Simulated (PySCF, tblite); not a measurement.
# C4H5NS: dynamics, then NMR shifts and electronic excitations on frames, part 2 of 2

tblite 0.8.0 and PySCF 2.14.0. Atoms count from 0.

## Step 9: Shielding tensors: 800 fs, PBE0/pcSseg-1

What the job is given:

```
{"job": {"kind": "nmr", "xc": "PBE0", "basis": "pcSseg-1", "pop": false}, "charge": 0, "multiplicity": 1}
N     -1.512500    -1.178800     0.379900
C     -0.336700    -0.552300     0.097200
C      0.686300    -1.114300    -0.683900
C      1.832500    -0.445900    -0.640900
S      1.742600     0.907500     0.439500
C      0.103000     0.630900     0.653200
H     -2.241900    -0.587500     0.738300
H     -1.871100    -1.912800    -0.243800
H      0.477400    -1.989200    -1.282100
H      2.706900    -0.729700    -1.266400
H     -0.409700     1.247300     1.426300
```

Level: GIAO PBE0/pcSseg-1 NMR shielding, non-relativistic, gas phase.

What it wrote:

```text
coarse grid: 10136 points
cycle   1  E = -607.8469411868  dE =  1.221e+00  |g| = 3.926e-01  |ddm| = 3.356e+00
cycle   2  E = -607.8324738915  dE =  1.447e-02  |g| = 4.623e-01  |ddm| = 8.255e-01
cycle   3  E = -607.8841474236  dE = -5.167e-02  |g| = 8.112e-02  |ddm| = 5.318e-01
cycle   4  E = -607.8858618818  dE = -1.714e-03  |g| = 3.483e-02  |ddm| = 1.471e-01
cycle   5  E = -607.8861548405  dE = -2.930e-04  |g| = 9.030e-03  |ddm| = 3.638e-02
cycle   6  E = -607.8861724456  dE = -1.761e-05  |g| = 3.425e-03  |ddm| = 1.116e-02
cycle   7  E = -607.8861749272  dE = -2.482e-06  |g| = 1.128e-03  |ddm| = 3.782e-03
final grid: 94432 points
cycle   8  E = -607.9212566910  dE = -1.266e-05  |g| = 9.731e-03  |ddm| = 2.834e-02
cycle   9  E = -607.9212202426  dE =  3.645e-05  |g| = 1.507e-02  |ddm| = 2.493e-02
cycle  10  E = -607.9212789019  dE = -5.866e-05  |g| = 2.022e-03  |ddm| = 1.763e-02
cycle  11  E = -607.9212800103  dE = -1.108e-06  |g| = 2.438e-04  |ddm| = 2.133e-03
cycle  12  E = -607.9212800239  dE = -1.360e-08  |g| = 1.018e-04  |ddm| = 4.181e-04
cycle  13  E = -607.9212800263  dE = -2.309e-09  |g| = 4.384e-05  |ddm| = 1.360e-04
cycle  14  E = -607.9212800267  dE = -4.522e-10  |g| = 1.120e-05  |ddm| = 4.579e-05
converged SCF energy = -607.9212800267

GIAO shielding tensors (ppm)
atom      isotropic    diamagn.    paramagn.     s11        s22        s33       span
  0 N      201.247     316.877    -115.629    163.659    186.411    253.672     90.013
  1 C       37.150     251.067    -213.917    -35.798     23.500    123.747    159.546
  2 C       66.005     253.272    -187.267     -9.429     59.246    148.196    157.624
  3 C       53.392     259.596    -206.204    -31.375     51.170    140.380    171.755
  4 S      332.776    1055.689    -722.913    171.923    365.162    461.242    289.319
  5 C       90.221     256.093    -165.872     28.776     94.534    147.354    118.579
  6 H       28.341      31.758      -3.418     20.781     27.505     36.736     15.955
  7 H       27.776      30.350      -2.574     20.742     26.137     36.450     15.708
  8 H       25.232      31.303      -6.070     22.086     26.145     27.467      5.381
  9 H       24.143      28.795      -4.652     21.129     24.160     27.141      6.012
 10 H       25.786      30.384      -4.598     21.286     26.756     29.316      8.030
```

Run time: 8 s. Hardware: 1 thread of Arm Neoverse V2, shared host; peak memory 0.68 GiB.

In short: δ C1 149.8, C3 133.5, C2 120.9, C5 96.7, H9 7.57, H8 6.48 ppm.

## Step 10: TDDFT and polarisability: 800 fs, PBE0/def2-SVPD

Same as in step 9 but for these lines:

```diff
@@ -1,2 +1,2 @@
-{"job": {"kind": "nmr", "xc": "PBE0", "basis": "pcSseg-1", "pop": false}, "charge": 0, "multiplicity": 1}
+{"job": {"kind": "uv", "xc": "PBE0", "basis": "def2-SVPD", "nstates": 5, "ntriplets": 0}, "charge": 0, "multiplicity": 1}
 N     -1.512500    -1.178800     0.379900
```

Method: TDDFT PBE0/def2-SVPD, vertical, gas phase, core orbitals frozen in the response.

What it wrote:

```text
coarse grid: 10136 points
cycle   1  E = -607.6097354274  dE =  1.164e+00  |g| = 3.778e-01  |ddm| = 6.125e+00
cycle   2  E = -607.5905645819  dE =  1.917e-02  |g| = 4.662e-01  |ddm| = 1.966e+00
cycle   3  E = -607.6461227425  dE = -5.556e-02  |g| = 7.952e-02  |ddm| = 1.216e+00
cycle   4  E = -607.6478337405  dE = -1.711e-03  |g| = 3.449e-02  |ddm| = 2.732e-01
cycle   5  E = -607.6481358103  dE = -3.021e-04  |g| = 9.188e-03  |ddm| = 8.071e-02
cycle   6  E = -607.6481553370  dE = -1.953e-05  |g| = 3.303e-03  |ddm| = 2.372e-02
cycle   7  E = -607.6481578488  dE = -2.512e-06  |g| = 9.596e-04  |ddm| = 7.470e-03
final grid: 94432 points
cycle   8  E = -607.7097470327  dE = -1.183e-05  |g| = 9.701e-03  |ddm| = 1.094e-01
cycle   9  E = -607.7097057299  dE =  4.130e-05  |g| = 1.535e-02  |ddm| = 5.131e-02
cycle  10  E = -607.7097707856  dE = -6.506e-05  |g| = 2.012e-03  |ddm| = 3.615e-02
cycle  11  E = -607.7097718963  dE = -1.111e-06  |g| = 2.537e-04  |ddm| = 4.132e-03
cycle  12  E = -607.7097719122  dE = -1.589e-08  |g| = 1.033e-04  |ddm| = 1.062e-03
cycle  13  E = -607.7097719146  dE = -2.437e-09  |g| = 4.404e-05  |ddm| = 3.196e-04
cycle  14  E = -607.7097719151  dE = -4.759e-10  |g| = 1.173e-05  |ddm| = 9.852e-05
converged SCF energy = -607.7097719151

Static polarisability (au): isotropic 72.729, principal 47.793 76.209 94.183

Singlet excitations
state   eV       nm        f      main configurations
  1   4.7640    260.3   0.07669   H->L 0.86, H->L+1 0.10
  2   4.8899    253.6   0.00887   H->L+1 0.88, H->L 0.09
  3   5.3441    232.0   0.00740   H->L+2 0.92
  4   5.7445    215.8   0.00460   H->L+3 0.95
  5   5.9946    206.8   0.00554   H->L+4 0.91
```

Wall time 12 s (1 thread of Arm Neoverse V2, shared host); peak memory 0.73 GiB.

Key values: HOMO -5.61 eV, LUMO -0.11 eV; lowest singlet 4.76 eV.

## Step 11: Shielding tensors: 1000 fs, PBE0/pcSseg-1

What the job is given:

```
{"job": {"kind": "nmr", "xc": "PBE0", "basis": "pcSseg-1", "pop": false}, "charge": 0, "multiplicity": 1}
N     -1.819100    -0.496900     0.156700
C     -0.437800    -0.251300     0.024700
C      0.401600    -1.286800    -0.524300
C      1.686600    -0.921100    -0.553600
S      1.901000     0.749800    -0.132100
C      0.221800     0.896300     0.311300
H     -2.376900     0.299700     0.334800
H     -2.170700    -1.185900    -0.483000
H      0.068800    -2.295300    -0.695300
H      2.542900    -1.469500    -0.900400
H     -0.274600     1.701900     0.812500
```

Method: GIAO PBE0/pcSseg-1 NMR shielding, non-relativistic, gas phase.

What it wrote:

```text
coarse grid: 10136 points
cycle   1  E = -607.8530961541  dE =  1.108e+00  |g| = 3.738e-01  |ddm| = 3.330e+00
cycle   2  E = -607.8446704483  dE =  8.426e-03  |g| = 4.199e-01  |ddm| = 7.149e-01
cycle   3  E = -607.8857470521  dE = -4.108e-02  |g| = 7.976e-02  |ddm| = 4.578e-01
cycle   4  E = -607.8873920856  dE = -1.645e-03  |g| = 3.484e-02  |ddm| = 1.400e-01
cycle   5  E = -607.8876911093  dE = -2.990e-04  |g| = 8.113e-03  |ddm| = 3.486e-02
cycle   6  E = -607.8877059849  dE = -1.488e-05  |g| = 2.682e-03  |ddm| = 1.036e-02
cycle   7  E = -607.8877073896  dE = -1.405e-06  |g| = 1.022e-03  |ddm| = 2.998e-03
final grid: 94432 points
cycle   8  E = -607.9238549487  dE = -1.630e-05  |g| = 9.124e-03  |ddm| = 2.796e-02
cycle   9  E = -607.9238253628  dE =  2.959e-05  |g| = 1.375e-02  |ddm| = 2.268e-02
cycle  10  E = -607.9238747606  dE = -4.940e-05  |g| = 1.839e-03  |ddm| = 1.606e-02
cycle  11  E = -607.9238756844  dE = -9.239e-07  |g| = 2.669e-04  |ddm| = 2.014e-03
cycle  12  E = -607.9238757021  dE = -1.768e-08  |g| = 8.737e-05  |ddm| = 4.177e-04
cycle  13  E = -607.9238757037  dE = -1.592e-09  |g| = 4.036e-05  |ddm| = 1.175e-04
cycle  14  E = -607.9238757041  dE = -3.615e-10  |g| = 1.193e-05  |ddm| = 3.939e-05
converged SCF energy = -607.9238757041

GIAO shielding tensors (ppm)
atom      isotropic    diamagn.    paramagn.     s11        s22        s33       span
  0 N      199.418     318.817    -119.400    147.811    184.308    266.134    118.323
  1 C       32.085     251.652    -219.567    -46.631     24.315    118.572    165.203
  2 C       62.711     252.751    -190.040    -14.470     61.049    141.556    156.027
  3 C       49.673     259.457    -209.783    -44.089     46.490    146.619    190.709
  4 S      304.570    1055.190    -750.620    175.574    342.835    395.300    219.726
  5 C       84.865     256.476    -171.611     10.869     99.324    144.402    133.533
  6 H       28.728      32.945      -4.217     21.776     27.393     37.017     15.241
  7 H       28.304      31.872      -3.568     21.045     27.271     36.595     15.551
  8 H       25.166      31.202      -6.035     22.148     25.477     27.874      5.725
  9 H       24.645      30.225      -5.580     22.060     24.450     27.426      5.366
 10 H       25.596      31.700      -6.105     22.178     26.780     27.829      5.651
```

Wall time 8 s (1 thread of Arm Neoverse V2, shared host); peak memory 0.68 GiB.

Key values: δ C1 154.8, C3 137.3, C2 124.2, C5 102.1, H9 7.07, H8 6.55 ppm.

## Step 12: Excited states and response: 1000 fs, PBE0/def2-SVPD

Same as in step 11 but for these lines:

```diff
@@ -1,2 +1,2 @@
-{"job": {"kind": "nmr", "xc": "PBE0", "basis": "pcSseg-1", "pop": false}, "charge": 0, "multiplicity": 1}
+{"job": {"kind": "uv", "xc": "PBE0", "basis": "def2-SVPD", "nstates": 5, "ntriplets": 0}, "charge": 0, "multiplicity": 1}
 N     -1.819100    -0.496900     0.156700
```

With the program's defaults for keys left out, this is: TDDFT PBE0/def2-SVPD, vertical, gas phase, core orbitals frozen in the response.

What it wrote:

```text
coarse grid: 10136 points
cycle   1  E = -607.6158305374  dE =  1.050e+00  |g| = 3.572e-01  |ddm| = 6.620e+00
cycle   2  E = -607.6039163852  dE =  1.191e-02  |g| = 4.191e-01  |ddm| = 2.116e+00
cycle   3  E = -607.6474001347  dE = -4.348e-02  |g| = 7.838e-02  |ddm| = 1.220e+00
cycle   4  E = -607.6490603447  dE = -1.660e-03  |g| = 3.422e-02  |ddm| = 2.469e-01
cycle   5  E = -607.6493625181  dE = -3.022e-04  |g| = 7.958e-03  |ddm| = 7.806e-02
cycle   6  E = -607.6493779280  dE = -1.541e-05  |g| = 2.603e-03  |ddm| = 1.878e-02
cycle   7  E = -607.6493794617  dE = -1.534e-06  |g| = 8.900e-04  |ddm| = 5.914e-03
final grid: 94432 points
cycle   8  E = -607.7121384887  dE = -1.515e-05  |g| = 9.073e-03  |ddm| = 1.220e-01
cycle   9  E = -607.7121049485  dE =  3.354e-05  |g| = 1.397e-02  |ddm| = 4.579e-02
cycle  10  E = -607.7121594904  dE = -5.454e-05  |g| = 1.837e-03  |ddm| = 3.408e-02
cycle  11  E = -607.7121604262  dE = -9.358e-07  |g| = 2.691e-04  |ddm| = 3.871e-03
cycle  12  E = -607.7121604456  dE = -1.939e-08  |g| = 8.287e-05  |ddm| = 1.035e-03
cycle  13  E = -607.7121604470  dE = -1.426e-09  |g| = 4.316e-05  |ddm| = 2.653e-04
cycle  14  E = -607.7121604475  dE = -4.544e-10  |g| = 1.076e-05  |ddm| = 8.999e-05
converged SCF energy = -607.7121604475

Static polarisability (au): isotropic 71.901, principal 47.880 74.666 93.157

Singlet excitations
state   eV       nm        f      main configurations
  1   4.7973    258.4   0.06118   H->L 0.87, H->L+1 0.09
  2   5.0218    246.9   0.01453   H->L+1 0.88, H->L 0.09
  3   5.5916    221.7   0.00808   H->L+2 0.88
  4   5.9612    208.0   0.00539   H->L+3 0.87
  5   6.0347    205.5   0.03977   H-1->L 0.74, H->L+4 0.13
```

Run time: 12 s. Hardware: 1 thread of Arm Neoverse V2, shared host; peak memory 0.73 GiB.

In short: HOMO -5.83 eV, LUMO -0.21 eV; lowest singlet 4.80 eV.

## Step 13: Comparing the runs: NMR shifts

Shifts (ppm) of some atoms, chosen among heavy atoms and hydrogens apart, with basis size and wall time:

| frame | C3 | C2 | C5 | H10 | H6 | N0 | S4 | functions | time |
| --- | --- | --- | --- | --- | --- | --- | --- | --- | --- |
| 250 fs | 132.4 | 121.1 | 93.1 | 5.32 | 3.97 | 65.8 | 162 | 134 | 8.2 s |
| 425 fs | 147.9 | 128.8 | 103.0 | 6.73 | 2.92 | 71.5 | 218 | 134 | 7.9 s |
| 625 fs | 138.6 | 131.7 | 99.9 | 6.11 | 3.36 | 65.3 | 178 | 134 | 8 s |
| 800 fs | 133.5 | 120.9 | 96.7 | 5.93 | 3.38 | 66.5 | 171 | 134 | 8 s |
| 1000 fs | 137.3 | 124.2 | 102.1 | 6.12 | 2.99 | 68.3 | 199 | 134 | 8 s |

## Step 14: Comparing the runs: electronic excitations

Excitations and ground-state properties, with basis size and wall time:

| frame | lowest singlet (eV) | brightest (eV) | f | gap (eV) | α (Å³) | μ (D) | functions | time |
| --- | --- | --- | --- | --- | --- | --- | --- | --- |
| 250 fs | 4.79 | 4.79 | 0.068 | 5.59 | 10.66 | 2.25 | 167 | 12 s |
| 425 fs | 4.64 | 4.64 | 0.063 | 5.44 | 10.82 | 1.83 | 167 | 12 s |
| 625 fs | 4.74 | 4.74 | 0.058 | 5.59 | 10.82 | 2.12 | 167 | 12 s |
| 800 fs | 4.76 | 4.76 | 0.077 | 5.51 | 10.78 | 2.22 | 167 | 12 s |
| 1000 fs | 4.80 | 4.80 | 0.061 | 5.63 | 10.65 | 1.87 | 167 | 12 s |

## Step 15: Outcome

This closing draws on all 2 parts.

| quantity | value |
| --- | --- |
| thermostat | 200 K |
| mean temperature, second half | 190 K |
| mean potential energy above the minimum | 0.21 eV |
| 13C shifts against TMS (PBE0/pcSseg-1, 250 fs) | 150.3, 132.4, 121.1, 93.1 ppm |
| 1H shifts against TMS (PBE0/pcSseg-1, 250 fs) | 7.11, 6.36, 5.32, 3.97, 3.66 ppm |
| 15N shifts against NH3 (PBE0/pcSseg-1, 250 fs) | 65.8 ppm |
| 33S shifts against CS2 (PBE0/pcSseg-1, 250 fs) | 162 ppm |
| lowest singlet (PBE0/def2-SVPD, 250 fs) | 4.79 eV (259 nm), f = 0.068 |
| range of the shift of S4 | 162 to 218 ppm |
| range of the lowest singlet | 4.64 to 4.80 eV |

In the second half the potential energy averages 0.21 eV above the minimum; equipartition over 27 harmonic modes at 200 K would give 0.23 eV. With 11 atoms the temperature swings widely (77 to 310 K). Shifts at one fixed geometry are not the observed spectrum, which averages over the motion. In the first frame run (250 fs): The widest tensor belongs to S4: span 256 ppm, with a paramagnetic part of -714 ppm. NICS(1)zz of -24 ppm above the planar ring from C1 marks a diatropic (aromatic) ring current. The lowest singlet, at 4.79 eV, is HOMO→LUMO 0.90 and is bright. In ppm, S4 moves most: its shift spreads over 56 ppm, from 162 (250 fs) to 218 (425 fs). The lowest singlet runs from 4.64 eV (425 fs) to 4.80 eV (1000 fs), while the orbital gap spans 5.44 to 5.63 eV. 
